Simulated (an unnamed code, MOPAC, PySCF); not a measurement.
Dimer: CH4O (SMILES CO) (first 6 atoms) with CH4O (SMILES CO); geometry from B3LYP-D3(BJ)/def2-TZVP, rigid monomers moved along the line of their centres of mass till O2···H12 is 2.62 Å.
(charge 0, multiplicity 1):
```xyz
12

C      0.305    -0.593    -0.152
O     -0.633     0.239     0.535
H      0.065    -1.653    -0.036
H      1.276    -0.406     0.301
H      0.355    -0.342    -1.215
H     -1.512     0.089     0.173
C      0.565     0.528     4.671
O     -0.125    -0.501     3.988
H      1.475     0.841     4.143
H      0.857     0.137     5.646
H     -0.061     1.414     4.830
H     -0.375    -0.172     3.110
```

Monomers are frozen at their geometry in the pair; levels with a basis set take the counterpoise correction. Rows marked so take none.

Rows in 3-21G, 6-31G*, STO-3G carry no dispersion term and start afresh at each structure (6-31G* with six Cartesian d functions). MP2/6-31G* freezes PySCF's default core. The state that PM7 reach isn't checked; PM7 holds dispersion and hydrogen-bond terms.

Programs: the unnamed code with Gaussian orbitals; MOPAC for PM7 (differences of heats of formation); PySCF for 3-21G rows, 6-31G* rows, STO-3G rows, the dispersion terms. Each number belongs to the level named beside it.

```json
[
 {"level": "PM7", "interaction energy (meV)": "-155.3"},
 {"level": "HF/STO-3G (no counterpoise)", "interaction energy (meV)": "-81.3"},
 {"level": "HF/aug-cc-pVDZ", "interaction energy (meV)": "-121.1"},
 {"level": "B3LYP/3-21G (no counterpoise)", "interaction energy (meV)": "-259.8"},
 {"level": "B3LYP/6-31G*", "interaction energy (meV)": "-137.1"},
 {"level": "B3LYP-D3(BJ)/def2-TZVPPD", "interaction energy (meV)": "-148.7"},
 {"level": "B3LYP-D4/def2-TZVPPD", "interaction energy (meV)": "-148.5"},
 {"level": "wB97M-V/def2-TZVPPD", "interaction energy (meV)": "-145.3"},
 {"level": "MP2/6-31G* (no counterpoise)", "interaction energy (meV)": "?"}
]
```

### Question
Fill in the missing entries.

### Answer

- MP2/6-31G* (no counterpoise), interaction energy (meV): -205.6
